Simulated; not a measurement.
Input file:

```yaml
crystal:
  periodic: [false, false, false]
  atoms:
    - {symbol: Ga, position_ang: [-0.004994, 0.006302, 1.306190]}
    - {symbol: P, position_ang: [-0.005846, -0.171118, -1.569109]}
    - {symbol: N, position_ang: [0.042155, 0.249012, -3.051046]}
    - {symbol: H, position_ang: [-0.060692, 1.362120, 0.262706]}
basis:
  gaussian: {orbitals: def2-SVPD}
correlation: {active_space: {window: {electrons: 2, orbitals: 2}, states: [{multiplicity: 1, irrep: 12, weights: [1]}]}}
```

```sh
$ dft run in.yaml --threads 1 --pin off --events-out ev --progress --plain --max-ram 2393MiB
```

What does the program do with this input?

Stopped by an error. The input was made wrong on purpose (irrep not in the group), so the run isn't a sound calculation of what was asked.
```
1469 factors; integrals over basis functions are off by at most 2.2e-7 eV
mean field evaluation 1: about -63085.8701 eV, gradient 3.7e1 eV
mean field evaluation 2: about -63085.9261 eV, gradient 3.7e1 eV
mean field evaluation 4: about -63089.9671 eV, gradient 3.2e0 eV
mean field evaluation 8: about -63090.0741 eV, gradient 5.6e-1 eV
mean field evaluation 16: about -63090.0796 eV, gradient 2.2e-6 eV
mean field -63090.07961626 eV, -2318.5176619055 hartree, gradient 2.4e-6 eV, S^2 0.000000; 0 other end points of the search recorded, 0 dependent functions left out
reference -63090.07961626 eV, -2318.5176619055 hartree; 27, 27 occupied and 63, 63 virtual orbitals, 1469 factors
Error: the irrep 12 is not accepted for these orbitals, which take A, or 1 to 1
```

Cost: a run of the calculation behind this (4 atoms in its input) lasted 9.6 s of wall time on one thread of Intel Xeon at 2.5 GHz. The host was shared with other jobs. The program was a development build.
